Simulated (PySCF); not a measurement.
PySCF input for acetylene (C2H2), SMILES C#C, HF/def2-TZVPD. Coordinates come from a ωB97X-D3(BJ)/def2-TZVPD optimisation.

```python
import numpy as np
from pyscf import gto, scf, dft, lo
from pyscf.data import radii
from pyscf.prop.polarizability import rks as pol

mol = gto.M(
    atom='''
    C     0.00000000    0.00000000    0.59821255
    C     0.00000000    0.00000000   -0.59821255
    H     0.00000000    0.00000000    1.66436980
    H     0.00000000    0.00000000   -1.66436980
    ''',
    basis='def2-TZVPD',
    charge=0,
    spin=0,
    symmetry=True,
    symmetry_subgroup='D2h',
    max_memory=1600,
    verbose=4,
)
mf = scf.RHF(mol).density_fit(auxbasis='def2-universal-jkfit')
mf.conv_tol = 1e-10
mf.max_cycle = 100
mf.kernel()
mf.analyze()

dm = mf.make_rdm1()
dma, dmb = (dm[0], dm[1]) if dm.ndim == 3 else (dm / 2, dm / 2)
S, Zs, sl = mol.intor('int1e_ovlp'), mol.atom_charges(), mol.aoslice_by_atom()[:, 2:]
def atom_sum(d, blocks=sl):
    return np.array([d[p0:p1].sum() for p0, p1 in blocks])
pop = {'Mulliken': (atom_sum(np.diag(dma @ S)), atom_sum(np.diag(dmb @ S)))}
for name, c in (('lowdin', lo.orth_ao(mol, 'lowdin', pre_orth_ao=None)), ('meta_lowdin', lo.orth_ao(mol, 'meta_lowdin'))):
    c = S @ c
    pop[name] = (atom_sum(np.diag(c.T @ dma @ c)), atom_sum(np.diag(c.T @ dmb @ c)))
orbo = mf.mo_coeff[:, mf.mo_occ > 0]
c = S @ lo.vec_lowdin(lo.iao.iao(mol, orbo), S)
ref = lo.iao.reference_mol(mol).aoslice_by_atom()[:, 2:]
pop['IAO'] = (atom_sum(np.diag(c.T @ dma @ c), ref), atom_sum(np.diag(c.T @ dmb @ c), ref))
for name, (a, b) in pop.items():
    print(name, 'charges', (Zs - a - b).round(4), 'spin', (a - b).round(4))
PS, RS = (dma + dmb) @ S, (dma - dmb) @ S
mayer = np.array([[(PS[a:b, c:d] * PS[c:d, a:b].T + RS[a:b, c:d] * RS[c:d, a:b].T).sum() for c, d in sl] for a, b in sl])
c = S @ lo.orth_ao(mol, 'lowdin', pre_orth_ao=None)
wa, wb = c.T @ dma @ c, c.T @ dmb @ c
wiberg = np.array([[2 * (wa[a:b, e:f]**2 + wb[a:b, e:f]**2).sum() for e, f in sl] for a, b in sl])
for i in range(mol.natm):
    for j in range(i):
        if max(mayer[i, j], wiberg[i, j]) > 0.1:
            print(f'bond order {mol.atom_symbol(j)}{j + 1}-{mol.atom_symbol(i)}{i + 1}: Mayer {mayer[i, j]:.3f}, Wiberg (Lowdin) {wiberg[i, j]:.3f}')
# multipoles about the centre of nuclear charge
Zn = np.array([gto.charge(mol.atom_pure_symbol(i)) for i in range(mol.natm)])
O = Zn @ mol.atom_coords() / Zn.sum()
R = mol.atom_coords() - O
with mol.with_common_orig(O):
    r, rr = mol.intor('int1e_r'), mol.intor('int1e_rr').reshape(3, 3, mol.nao, mol.nao)
dip = (Zs @ R - np.einsum('xij,ij->x', r, dma + dmb)) * 2.541746473
q2 = np.einsum('a,ax,ay->xy', Zs, R, R) - np.einsum('xyij,ij->xy', rr, dma + dmb)
quad = (1.5 * q2 - 0.5 * np.trace(q2) * np.eye(3)) * 1.3450342
print('dipole / D', dip.round(4), 'traceless quadrupole (Buckingham) / D A', quad.round(4))
# charges fitted to the electrostatic potential on shells of 1.4 to 2.0 van der Waals radii
rv = radii.VDW[Zn]
leb = dft.LebedevGrid.MakeAngularGrid(50)[:, :3]
pts = np.vstack([p for s in (1.4, 1.6, 1.8, 2.0) for i in range(mol.natm) for p in [mol.atom_coord(i) + s * rv[i] * leb]
                 for p in [p[(np.linalg.norm(p[:, None] - mol.atom_coords(), axis=2) >= s * rv - 1e-6).all(1)]]])
A = 1 / np.linalg.norm(pts[:, None] - mol.atom_coords(), axis=2)
V = A @ Zs - np.hstack([np.einsum('gij,ij->g', mol.intor('int1e_grids', grids=p), dma + dmb) for p in np.array_split(pts, 40)])
n = mol.natm
esp = np.linalg.solve(np.block([[A.T @ A, np.ones((n, 1))], [np.ones((1, n)), np.zeros((1, 1))]]), np.r_[A.T @ V, mol.charge])[:n]
print('ESP charges', esp.round(4))
p = pol.Polarizability(mf)
p.max_cycle_cphf = 60
try:
    alpha = p.polarizability()
except RuntimeError as err:
    print('polarisability failed:', err)
```

Output:

```
PySCF version 2.14.0

[INPUT] verbose = 4
[INPUT] num. atoms = 4
[INPUT] num. electrons = 14
[INPUT] charge = 0
[INPUT] spin (= nelec alpha-beta = 2S) = 0
[INPUT] symmetry True subgroup D2h
[INPUT] Mole.unit = angstrom
[INPUT] Symbol           X                Y                Z      unit          X                Y                Z       unit  Magmom
[INPUT]  1 C      0.000000000000   0.000000000000   0.598212550000 AA    0.000000000000   0.000000000000   1.130457883778 Bohr   0.0
[INPUT]  2 C      0.000000000000   0.000000000000  -0.598212550000 AA    0.000000000000   0.000000000000  -1.130457883778 Bohr   0.0
[INPUT]  3 H      0.000000000000   0.000000000000   1.664369800000 AA    0.000000000000   0.000000000000   3.145203091997 Bohr   0.0
[INPUT]  4 H      0.000000000000   0.000000000000  -1.664369800000 AA    0.000000000000   0.000000000000  -3.145203091997 Bohr   0.0

nuclear repulsion = 24.8443955037972
point group symmetry = Dooh, use subgroup D2h
symmetry origin: [0. 0. 0.]
symmetry axis x: [1. 0. 0.]
symmetry axis y: [0. 1. 0.]
symmetry axis z: [0. 0. 1.]
num. orbitals of irrep Ag = 22
num. orbitals of irrep B1g = 4
num. orbitals of irrep B2g = 10
num. orbitals of irrep B3g = 10
num. orbitals of irrep Au = 4
num. orbitals of irrep B1u = 22
num. orbitals of irrep B2u = 10
num. orbitals of irrep B3u = 10
number of shells = 36
number of NR pGTOs = 126
number of NR cGTOs = 92
basis = def2-TZVPD
ecp = {}


[settings echo left out]
init E= -77.0118118424373
HOMO (B3u) = -0.312421014344227  LUMO (Ag) = 0.0705659354867016  gap/eV = 10.42161
cycle= 1 E= -76.829581816463  delta_E= 0.182  |g|= 0.245  |ddm|= 2.99
HOMO (B3u) = -0.412018067339275  LUMO (Ag) = 0.0734638868678914  gap/eV = 13.21064
cycle= 2 E= -76.8503114267888  delta_E= -0.0207  |g|= 0.0563  |ddm|= 0.598
HOMO (B2u) = -0.415529898510391  LUMO (Ag) = 0.0737017714385857  gap/eV = 13.31267
cycle= 3 E= -76.8516784990287  delta_E= -0.00137  |g|= 0.0117  |ddm|= 0.587
HOMO (B2u) = -0.411186996177801  LUMO (Ag) = 0.0738146842778278  gap/eV = 13.19757
cycle= 4 E= -76.8517276637109  delta_E= -4.92e-05  |g|= 0.00248  |ddm|= 0.144
HOMO (B2u) = -0.412335512878971  LUMO (Ag) = 0.0737456276321602  gap/eV = 13.22694
cycle= 5 E= -76.8517294685261  delta_E= -1.8e-06  |g|= 0.000358  |ddm|= 0.00523
HOMO (B3u) = -0.412251778998819  LUMO (Ag) = 0.0737429452473464  gap/eV = 13.22459
cycle= 6 E= -76.8517295520025  delta_E= -8.35e-08  |g|= 9.38e-05  |ddm|= 0.00188
HOMO (B3u) = -0.412257475394475  LUMO (Ag) = 0.0737410247840131  gap/eV = 13.22469
cycle= 7 E= -76.851729557125  delta_E= -5.12e-09  |g|= 9.95e-06  |ddm|= 0.00157
HOMO (B3u) = -0.41225612098061  LUMO (Ag) = 0.073740819227595  gap/eV = 13.22465
cycle= 8 E= -76.8517295571993  delta_E= -7.43e-11  |g|= 1.1e-06  |ddm|= 8.63e-05
HOMO (B3u) = -0.412256045029576  LUMO (Ag) = 0.0737408201084229  gap/eV = 13.22465
Extra cycle  E= -76.8517295572004  delta_E= -1.09e-12  |g|= 3.86e-07  |ddm|= 2.95e-05
converged SCF energy = -76.8517295572004
**** SCF Summaries ****
Total Energy =                         -76.851729557200429
Nuclear Repulsion Energy =              24.844395503797159
One-electron Energy =                 -151.834346556001123
Two-electron Energy =                   50.138221495003542
Two-electron Coulomb Energy =           61.124801607303453
DFT Exchange-Correlation Energy =      -10.986580112299912
HOMO-LUMO gap [eV] =                    13.224648301779963
Wave-function symmetry = Ag
occupancy for each irrep:     Ag  B1g  B2g  B3g   Au  B1u  B2u  B3u
                               3    0    0    0    0    2    1    1
**** MO energy ****
MO #1 (Ag #1), energy= -11.2410929001916 occ= 2
MO #2 (B1u #1), energy= -11.237127190468 occ= 2
MO #3 (Ag #2), energy= -1.0315388855489 occ= 2
MO #4 (B1u #2), energy= -0.764724432497893 occ= 2
MO #5 (Ag #3), energy= -0.679955980003275 occ= 2
MO #6 (B2u #1), energy= -0.412256045029576 occ= 2
MO #7 (B3u #1), energy= -0.412256045029576 occ= 2
MO #8 (Ag #4), energy= 0.0737408201084229 occ= 0
MO #9 (B1u #3), energy= 0.0901642833276135 occ= 0
MO #10 (B2g #1), energy= 0.144379358133847 occ= 0
MO #11 (B3g #1), energy= 0.144379358133874 occ= 0
MO #12 (Ag #5), energy= 0.153415843410311 occ= 0
MO #13 (B1u #4), energy= 0.212314048973909 occ= 0
MO #14 (B2u #2), energy= 0.229774967174952 occ= 0
MO #15 (B3u #2), energy= 0.229774967174963 occ= 0
MO #16 (Ag #6), energy= 0.282976389922137 occ= 0
MO #17 (B1g #1), energy= 0.282976389922151 occ= 0
MO #18 (Ag #7), energy= 0.30100283470845 occ= 0
MO #19 (B2g #2), energy= 0.320755971076656 occ= 0
MO #20 (B3g #2), energy= 0.320755971076836 occ= 0
MO #21 (B1u #5), energy= 0.331592880985276 occ= 0
MO #22 (Au #1), energy= 0.378413437913145 occ= 0
MO #23 (B1u #6), energy= 0.378413437913139 occ= 0
MO #24 (Ag #8), energy= 0.389601855860541 occ= 0
MO #25 (B1u #7), energy= 0.393245537272559 occ= 0
MO #26 (B2g #3), energy= 0.402927998904845 occ= 0
MO #27 (B3g #3), energy= 0.402927998905312 occ= 0
MO #28 (B2u #3), energy= 0.42281798037384 occ= 0
MO #29 (B3u #3), energy= 0.422817980373837 occ= 0
MO #30 (B2u #4), energy= 0.556799826884609 occ= 0
MO #31 (B3u #4), energy= 0.556799826884661 occ= 0
MO #32 (Ag #9), energy= 0.585055216252691 occ= 0
MO #33 (B1u #8), energy= 0.638359227197572 occ= 0
MO #34 (Ag #10), energy= 0.736833773299136 occ= 0
MO #35 (B1u #9), energy= 0.75068781756546 occ= 0
MO #36 (B2g #4), energy= 0.775489749206534 occ= 0
MO #37 (B3g #4), energy= 0.775489749207238 occ= 0
MO #38 (Ag #11), energy= 0.878235329611801 occ= 0
MO #39 (Ag #12), energy= 0.949991179049761 occ= 0
MO #40 (B1g #2), energy= 0.949991179049806 occ= 0
MO #41 (B1u #10), energy= 1.01023845120248 occ= 0
MO #42 (B2u #5), energy= 1.107964544997 occ= 0
MO #43 (B3u #5), energy= 1.107964544997 occ= 0
MO #44 (B1u #11), energy= 1.22389081361839 occ= 0
MO #45 (Au #2), energy= 1.23617300615836 occ= 0
MO #46 (B1u #12), energy= 1.23617300615834 occ= 0
MO #47 (B2g #5), energy= 1.36770905668662 occ= 0
MO #48 (B3g #5), energy= 1.36770905668671 occ= 0
MO #49 (Ag #13), energy= 1.54093341290296 occ= 0
MO #50 (B2u #6), energy= 1.76675529473411 occ= 0
MO #51 (B3u #6), energy= 1.76675529473411 occ= 0
MO #52 (B1u #13), energy= 1.90533533429767 occ= 0
MO #53 (Ag #14), energy= 1.97151378578203 occ= 0
MO #54 (B1u #14), energy= 2.10293446391056 occ= 0
MO #55 (B2g #6), energy= 2.11957881062544 occ= 0
MO #56 (B3g #6), energy= 2.11957881062585 occ= 0
MO #57 (B2u #7), energy= 2.27636156877514 occ= 0
MO #58 (B3u #7), energy= 2.27636156877514 occ= 0
MO #59 (Ag #15), energy= 2.32924132148632 occ= 0
MO #60 (B1u #15), energy= 2.5715671005076 occ= 0
MO #61 (B2g #7), energy= 2.73526686722663 occ= 0
MO #62 (B3g #7), energy= 2.7352668672266 occ= 0
MO #63 (B2u #8), energy= 2.81836466473874 occ= 0
MO #64 (B3u #8), energy= 2.81836466473874 occ= 0
MO #65 (Ag #16), energy= 2.82228843259995 occ= 0
MO #66 (B1g #3), energy= 2.82228843259998 occ= 0
MO #67 (Ag #17), energy= 2.98514956014547 occ= 0
MO #68 (B2u #9), energy= 3.12624543555147 occ= 0
MO #69 (B3u #9), energy= 3.12624543555147 occ= 0
MO #70 (B1u #16), energy= 3.14713734962353 occ= 0
MO #71 (B2g #8), energy= 3.24263852025162 occ= 0
MO #72 (B3g #8), energy= 3.24263852025162 occ= 0
MO #73 (Ag #18), energy= 3.24373323470717 occ= 0
MO #74 (B2g #9), energy= 3.39489557433363 occ= 0
MO #75 (B3g #9), energy= 3.39489557433364 occ= 0
MO #76 (Ag #19), energy= 3.43451333468742 occ= 0
MO #77 (B1g #4), energy= 3.43451333468742 occ= 0
MO #78 (Au #3), energy= 3.51192662867369 occ= 0
MO #79 (B1u #17), energy= 3.51192662867368 occ= 0
MO #80 (B1u #18), energy= 3.56098695649972 occ= 0
MO #81 (Au #4), energy= 3.93558994324726 occ= 0
MO #82 (B1u #19), energy= 3.93558994324725 occ= 0
MO #83 (Ag #20), energy= 4.14108080856208 occ= 0
MO #84 (B2u #10), energy= 4.24845917237246 occ= 0
MO #85 (B3u #10), energy= 4.24845917237247 occ= 0
MO #86 (B1u #20), energy= 5.14194315362286 occ= 0
MO #87 (B2g #10), energy= 5.14357738414555 occ= 0
MO #88 (B3g #10), energy= 5.14357738414562 occ= 0
MO #89 (B1u #21), energy= 5.41306086979075 occ= 0
MO #90 (Ag #21), energy= 5.92987152049694 occ= 0
MO #91 (Ag #22), energy= 23.3115426306197 occ= 0
MO #92 (B1u #22), energy= 23.970517324455 occ= 0
 ** Mulliken pop on meta-lowdin orthogonal AOs  **
 ** Mulliken pop  **
pop of  0 C 1s            1.99998
pop of  0 C 2s            0.98682
pop of  0 C 3s            0.00572
pop of  0 C 4s            0.00083
pop of  0 C 5s            0.00036
pop of  0 C 6s            0.00007
pop of  0 C 2px           0.99675
pop of  0 C 2py           0.99675
pop of  0 C 2pz           1.16468
pop of  0 C 3px           0.00082
pop of  0 C 3py           0.00082
pop of  0 C 3pz           0.00473
pop of  0 C 4px           0.00012
pop of  0 C 4py           0.00012
pop of  0 C 4pz           0.00225
pop of  0 C 3dxy          0.00000
pop of  0 C 3dyz          0.00146
pop of  0 C 3dz^2         0.00439
pop of  0 C 3dxz          0.00146
pop of  0 C 3dx2-y2       0.00000
pop of  0 C 4dxy          0.00000
pop of  0 C 4dyz          0.00024
pop of  0 C 4dz^2         0.00060
pop of  0 C 4dxz          0.00024
pop of  0 C 4dx2-y2       0.00000
pop of  0 C 5dxy          0.00000
pop of  0 C 5dyz          0.00000
pop of  0 C 5dz^2         0.00068
pop of  0 C 5dxz          0.00000
pop of  0 C 5dx2-y2       0.00000
pop of  0 C 4f-3          0.00000
pop of  0 C 4f-2          0.00000
pop of  0 C 4f-1          0.00031
pop of  0 C 4f+0          0.00297
pop of  0 C 4f+1          0.00031
pop of  0 C 4f+2          0.00000
pop of  0 C 4f+3          0.00000
pop of  1 C 1s            1.99998
pop of  1 C 2s            0.98682
pop of  1 C 3s            0.00572
pop of  1 C 4s            0.00083
pop of  1 C 5s            0.00036
pop of  1 C 6s            0.00007
pop of  1 C 2px           0.99675
pop of  1 C 2py           0.99675
pop of  1 C 2pz           1.16468
pop of  1 C 3px           0.00082
pop of  1 C 3py           0.00082
pop of  1 C 3pz           0.00473
pop of  1 C 4px           0.00012
pop of  1 C 4py           0.00012
pop of  1 C 4pz           0.00225
pop of  1 C 3dxy          0.00000
pop of  1 C 3dyz          0.00146
pop of  1 C 3dz^2         0.00439
pop of  1 C 3dxz          0.00146
pop of  1 C 3dx2-y2       0.00000
pop of  1 C 4dxy          0.00000
pop of  1 C 4dyz          0.00024
pop of  1 C 4dz^2         0.00060
pop of  1 C 4dxz          0.00024
pop of  1 C 4dx2-y2       0.00000
pop of  1 C 5dxy          0.00000
pop of  1 C 5dyz          0.00000
pop of  1 C 5dz^2         0.00068
pop of  1 C 5dxz          0.00000
pop of  1 C 5dx2-y2       0.00000
pop of  1 C 4f-3          0.00000
pop of  1 C 4f-2          0.00000
pop of  1 C 4f-1          0.00031
pop of  1 C 4f+0          0.00297
pop of  1 C 4f+1          0.00031
pop of  1 C 4f+2          0.00000
pop of  1 C 4f+3          0.00000
pop of  2 H 1s            0.81239
pop of  2 H 2s            0.00754
pop of  2 H 3s            0.00330
pop of  2 H 2px           0.00015
pop of  2 H 2py           0.00015
pop of  2 H 2pz           0.00164
pop of  2 H 3px           0.00014
pop of  2 H 3py           0.00014
pop of  2 H 3pz           0.00105
pop of  3 H 1s            0.81239
pop of  3 H 2s            0.00754
pop of  3 H 3s            0.00330
pop of  3 H 2px           0.00015
pop of  3 H 2py           0.00015
pop of  3 H 2pz           0.00164
pop of  3 H 3px           0.00014
pop of  3 H 3py           0.00014
pop of  3 H 3pz           0.00105
 [note: PySCF takes these on meta-Lowdin orbitals]
 ** Mulliken atomic charges  **
charge of    0C =     -0.17350
charge of    1C =     -0.17350
charge of    2H =      0.17350
charge of    3H =      0.17350
Dipole moment(X, Y, Z, Debye):  0.00000,  0.00000, -0.00000
Mulliken charges [-0.2014 -0.2014  0.2014  0.2014] spin [0. 0. 0. 0.]
lowdin charges [-0.0107 -0.0107  0.0107  0.0107] spin [0. 0. 0. 0.]
meta_lowdin charges [-0.1735 -0.1735  0.1735  0.1735] spin [0. 0. 0. 0.]
IAO charges [-0.2038 -0.2038  0.2038  0.2038] spin [0. 0. 0. 0.]
bond order C1-C2: Mayer 2.120, Wiberg (Lowdin) 3.030
bond order C1-H3: Mayer 1.139, Wiberg (Lowdin) 1.003
bond order C2-H3: Mayer -0.212, Wiberg (Lowdin) 0.328
bond order C1-H4: Mayer -0.212, Wiberg (Lowdin) 0.328
bond order C2-H4: Mayer 1.139, Wiberg (Lowdin) 1.003
dipole / D [ 0.  0. -0.] traceless quadrupole (Buckingham) / D A [[-3.6409  0.      0.    ]
 [ 0.     -3.6409  0.    ]
 [ 0.      0.      7.2818]]
ESP charges [-0.3124 -0.3124  0.3124  0.3124]
Isotropic polarizability 22.988141215
Polarizability anisotropy 12.3093164972
```

Self-consistency was reached.

Cost: around 1.4 core-seconds (rough).
